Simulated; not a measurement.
**A cut through the energy surface**

C2H3NS (SMILES SC1=CN1), singlet, at its PBE0-D4/def2-TZVP minimum:

```
7
angstrom
S -0.7847 1.7895 -0.1816
C -0.0479 0.2651 -0.0483
C 0.1514 -0.9898 -0.1773
N 1.3027 -0.1754 0.3768
H -1.8996 1.3545 -0.7949
H -0.0097 -1.9735 -0.5719
H 1.2879 -0.2703 1.3972
```

The bond length S1–H5 (1.345 Å at the minimum) is set to the values below, with the rest relaxed at PBE0-D4/def2-TZVP at each step. Each method's energies count from its own value at the PBE0-D4 minimum structure. Computed with an electronic-structure code (basis: def2-TZVPP); correlated methods freeze the cores. B3LYP uses VWN-RPA correlation.

CCSD(T) energies along the scan:
```
bond length (Å)  CCSD(T) (kJ/mol)
          1.157              59.8
          1.196              34.3
          1.254              11.0
          1.322               0.4
          1.397               3.7
          1.478              19.0
          1.564              43.5
          1.654              74.3
          1.748             108.7
```
They count from the CCSD(T) energy at the PBE0-D4 minimum.

Minimum and curvature along this coordinate at CCSD(T): A fifth-order fit through the nearest points gives 1.340 Å, with a curvature of about 26 eV/Å².

Largest difference from the CCSD(T) curve over the scan: PBE-D4 13.9; r2SCAN-D4 4.1; PBE0-D4 2.4; B3LYP-D4 4.1 kJ/mol. Each curve counts from its own value at the minimum.

T1 diagnostic: at most 0.014. The restricted Hartree–Fock reference is unstable towards an unrestricted one at one or more of these structures.

For scale, one of the runs: CCSD(T)/def2-TZVPP, 177 basis functions (an equivalent command: `dft run in.yaml --threads 2`). The run took 24 s on 2 CPU threads (shared host), with 1.6 GiB of host memory at its peak.
